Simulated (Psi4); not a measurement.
# BNH6 (SMILES [BH3-][NH3+]): LC-BOP/cc-pwCVDZ (C-PCM n-heptane)

Aim: the vertical ionisation energy of BNH6 at LC-BOP/cc-pwCVDZ (C-PCM n-heptane), from 2 runs. 

Program for the calculation: Psi4 1.11.

### Step 1. The structure to begin with

BNH6 has 8 atoms, charge 0, and is taken as a singlet. As SMILES, `[BH3-][NH3+]`. The coordinates come from a PBE0-D4/def2-TZVP relaxation.

Bond lengths: B1–N2 1.639 Å, B1–H3 1.212 Å, B1–H4 1.212 Å, B1–H5 1.212 Å, N2–H6 1.015 Å, N2–H7 1.015 Å, N2–H8 1.015 Å. Some angles: B1–N2–H6 110.9°, B1–N2–H7 110.9°, B1–N2–H8 110.9°, N2–B1–H3 105.3°, N2–B1–H4 105.3°, N2–B1–H5 105.3°, H6–N2–H7 108.0°, H6–N2–H8 108.0°, H7–N2–H8 108.0°, H3–B1–H4 113.3°.

### Step 2. A single-point energy at LC-BOP/cc-pwCVDZ (C-PCM n-heptane)

File job.inp:

```
memory 1.6 GB

molecule molecule1 {
  0 1
  B
  N 1 r2
  H 1 r3 2 a3
  H 1 r4 3 a4 2 d4
  H 1 r5 4 a5 3 d5
  H 2 r6 1 a6 5 d6
  H 2 r7 6 a7 1 d7
  H 2 r8 6 a8 7 d8

  r2 = 1.638759
  r3 = 1.212228
  a3 = 105.26546
  r4 = 1.212215
  a4 = 113.3285
  d4 = -114.50882
  r5 = 1.212161
  a5 = 113.33218
  d5 = 130.97902
  r6 = 1.01489
  a6 = 110.90891
  d6 = 59.9411
  r7 = 1.014951
  a7 = 107.99025
  d7 = 121.72399
  r8 = 1.014915
  a8 = 107.99934
  d8 = 116.54912
  symmetry c1
}

set basis cc-pwCVDZ
set scf_type direct
set pcm true

pcm = {
  Units = Angstrom
  Medium {
    SolverType = CPCM
    Solvent = C7H16
  }
  Cavity {
    Type = GePol
    RadiiSet = UFF
    Scaling = False
    Area = 0.5
    Mode = Implicit
  }
}

E, wfn = energy('lc-bop', return_wfn=True)
```

Command:

```sh
$ psi4 -n 1 job.inp job.out
```

job.out:

```text
[...]
  Running in c1 symmetry.
[...]
  Nuclear repulsion =   40.754556459560867
[...]
  Multiplicity = 1
[...]
  Nalpha       = 9
  Nbeta        = 9
[...]
    Number of basis functions: 66
[...]
   @DF-RKS iter   1:   -82.85863383427524   -4.95754e-01   6.83242e-03 ADIIS/DIIS
[...]
   @RKS iter   9:   -82.96607614475150   -2.03959e-08   5.71857e-07 DIIS
[...]
    Orbital Energies [Eh]
    ---------------------
    Doubly Occupied:
       1A    -14.306142     2A     -6.697082     3A     -1.101698
       4A     -0.676287     5A     -0.676254     6A     -0.666849
       7A     -0.487427     8A     -0.404408     9A     -0.404387
[...]
  @RKS Final Energy:   -82.96607614475150
   => Energetics <=
    Nuclear Repulsion Energy =             40.7545564595608667
    One-Electron Energy =                -191.1248333565045527
    Two-Electron Energy =                  76.3661527351704876
    DFT Exchange-Correlation Energy =      -8.9513964883706976
    Empirical Dispersion Energy =           0.0000000000000000
    VV10 Nonlocal Energy =                  0.0000000000000000
    PCM Polarization Energy =              -0.0105554946075826
    Total Energy =                        -82.9660761447514972
[...]
 Multipole Moments:
 ------------------------------------------------------------------------------------
     Multipole            Electronic (a.u.)      Nuclear  (a.u.)        Total (a.u.)
 ------------------------------------------------------------------------------------
 L = 1.  Multiply by 2.5417464519 to convert [e a0] to [Debye]
 Dipole X            :          0.0000784            0.0000174            0.0000958
 Dipole Y            :         -0.0000787            0.0000386           -0.0000401
 Dipole Z            :          1.9002443            0.5120470            2.4122912
 Magnitude           :                                                    2.4122912
[...]
```

Wall time 6 s (1 thread of INTEL XEON PLATINUM 8581C at 2.30GHz (Emerald Rapids), shared host); peak memory 0.56 GiB.

### Step 3. The doublet cation at the same level

File calc.dat:

```
memory 1600 MB

molecule mol {
  1 2
  B
  N 1 1.638759
  H 1 1.212228 2 105.26546
  H 1 1.212215 3 113.3285 2 -114.50882
  H 1 1.212161 4 113.33218 3 130.97902
  H 2 1.01489 1 110.90891 5 59.9411
  H 2 1.014951 6 107.99025 1 121.72399
  H 2 1.014915 6 107.99934 7 116.54912
  units angstrom
  symmetry c1
}

set {
  reference uks
  scf_type direct
  pcm true
}

pcm = {
  Units = Angstrom
  Medium {
    SolverType = CPCM
    Solvent = C7H16
  }
  Cavity {
    Type = GePol
    RadiiSet = UFF
    Scaling = False
    Area = 0.5
    Mode = Implicit
  }
}

e_tot = energy("lc-bop/cc-pwCVDZ")
print_variables()
```

Command:

```sh
$ psi4 calc.dat calc.out -n 1
```

calc.out:

```text
[...]
  Running in c1 symmetry.
[...]
  Nuclear repulsion =   40.754556459560867
[...]
  Multiplicity = 2
[...]
  Nalpha       = 9
  Nbeta        = 8
[...]
    Number of basis functions: 66
[...]
   @DF-UKS iter   1:   -82.55254535198216   -1.89665e-01   5.35098e-03 DIIS/ADIIS
[...]
   @UKS iter  19:   -82.62169427718202   -2.31321e-08   5.97204e-07 DIIS
[...]
   @S^2 Observed:                7.600664086E-01
[...]
    Orbital Energies [Eh]
    ---------------------
    Alpha Occupied:
       1A    -14.446283     2A     -6.927291     3A     -1.241645
       4A     -0.879147     5A     -0.818413     6A     -0.811171
       7A     -0.681356     8A     -0.674065     9A     -0.596802
    Alpha Virtual:
      10A      0.013984    11A      0.096637    12A      0.097537
      13A      0.108653    14A      0.114407    15A      0.117096
      16A      0.135868    17A      0.243014    18A      0.261747
      19A      0.309045    20A      0.447058    21A      0.458073
      22A      0.491805    23A      0.560379    24A      0.563023
      25A      0.605508    26A      0.675934    27A      0.678115
[...]
  @UKS Final Energy:   -82.62169427718202
   => Energetics <=
    Nuclear Repulsion Energy =             40.7545564595608667
    One-Electron Energy =                -186.1815566109842734
    Two-Electron Energy =                  71.6832765477912517
    DFT Exchange-Correlation Energy =      -8.8240096040478129
    Empirical Dispersion Energy =           0.0000000000000000
    VV10 Nonlocal Energy =                  0.0000000000000000
    PCM Polarization Energy =              -0.0539610695020373
    Total Energy =                        -82.6216942771820158
[...]
 Multipole Moments:
 ------------------------------------------------------------------------------------
     Multipole            Electronic (a.u.)      Nuclear  (a.u.)        Total (a.u.)
 ------------------------------------------------------------------------------------
 L = 1.  Multiply by 2.5417464519 to convert [e a0] to [Debye]
 Dipole X            :          0.3547894            0.0000174            0.3548068
 Dipole Y            :          0.2024133            0.0000386            0.2024519
 Dipole Z            :          0.1823678            0.5120470            0.6944148
 Magnitude           :                                                    0.8056591
[...]
```

Wall time 11 s (1 thread of INTEL XEON PLATINUM 8581C at 2.30GHz (Emerald Rapids), shared host); peak memory 0.56 GiB.

### Step 4. Outcome

Level: LC-BOP/cc-pwCVDZ (C-PCM n-heptane).

| quantity | value |
| --- | --- |
| singlet BNH6: total energy | -82.96608 Eh |
| singlet BNH6: dipole moment | 6.13 D |
| singlet BNH6: HOMO energy | -11.00 eV |
| singlet BNH6: LUMO energy | 3.45 eV |
| singlet BNH6: HOMO–LUMO gap | 14.45 eV |
| singlet BNH6: solvent term in the energy | -27.7 kJ/mol |
| doublet cation: total energy | -82.62169 Eh |
| doublet cation: HOMO energy (highest over α and β) | -15.76 eV |
| doublet cation: LUMO energy (lowest over α and β) | -7.75 eV |
| doublet cation: solvent term in the energy | -141.7 kJ/mol |
| doublet cation: ⟨S²⟩ | 0.760 |
| vertical ionisation energy (to the doublet cation) | 9.371 eV |

**Reading.** Removing an electron at fixed nuclei costs 9.37 eV (216 kcal/mol). 
